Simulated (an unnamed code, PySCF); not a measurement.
Constitutional and geometric isomers with formula C3H6O. Isolated molecules, 0 K electronic values unless said otherwise. One relaxed conformer stands for each flexible species; it need not be the lowest. Strings in code marks are SMILES.

Quantity: vertical ionisation energy (energy after one electron is removed minus that of the parent at the parent's geometry), in eV.

Level 1: frozen-core CCSD(T)/cc-pVTZ // B3LYP-D3(BJ)/def2-TZVP (unnamed code)
Level 2: PBE-D3(BJ)/def2-TZVP // B3LYP-D3(BJ)/def2-TZVP (PySCF)
Level 3: minus the HOMO energy of B3LYP/6-31G* // B3LYP-D3(BJ)/def2-TZVP (PySCF)
Level 4: minus the HOMO energy of M06-2X/def2-TZVP // B3LYP-D3(BJ)/def2-TZVP (PySCF)

```json
[
 {"species": "`CC(C)=O`", "level 1": "9.68", "level 2": "9.44", "level 3": "6.61", "level 4": "8.86"},
 {"species": "`C/C=C/O` (C–C–O–H torsion 180°)", "level 1": "8.79", "level 2": "8.50", "level 3": "5.71", "level 4": "7.59"},
 {"species": "`C=COC` (C–C–O–C torsion 0°)", "level 1": "9.11", "level 2": "8.93", "level 3": "6.11", "level 4": "8.00"},
 {"species": "`OC1CC1` (H–O–C–C torsion 37°)", "level 1": "9.66", "level 2": "9.27", "level 3": "6.48", "level 4": "8.55"},
 {"species": "`C/C=C\\O` (C–C–O–H torsion 0°)", "level 1": "8.94", "level 2": "8.68", "level 3": "5.86", "level 4": "7.73"}
]
```
